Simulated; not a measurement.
We consider cubic perovskite BaSnO₃, described by PBEsol (plane waves, PAW).

Settings: plane-wave cutoff 520 eV, 6×6×6 k mesh, scalar-relativistic PAW data made under PBE.

Computed at the level's own relaxed cell.

Hill averages of the elastic tensor: K = 151.3 GPa, G = 96.7 GPa. Volume 14.006 Å³/atom, mean atomic mass 60.807 u.

Task: Work out the density, the sound velocities of a polycrystal and the elastic Debye temperature at this level.

Result: ρ = 1.66054 × 60.807/14.006 = 7.209 g/cm³. v_l = √[(K + 4G/3)/ρ] = 6.235 km/s and v_t = √(G/ρ) = 3.662 km/s. The mean follows from 3/v_m³ = 1/v_l³ + 2/v_t³: v_m = 4.059 km/s. Θ_D = (ħ/k_B) v_m (6π²/V)^(1/3) = 76.38 K Å s/km × 4.059 × 1.6170 Å⁻¹ = 501 K, counting all atoms of the cell.

Note: the relaxation could not lower the start's symmetry, so the cell can be a saddle point above a distorted one.

The program is an electronic-structure code.
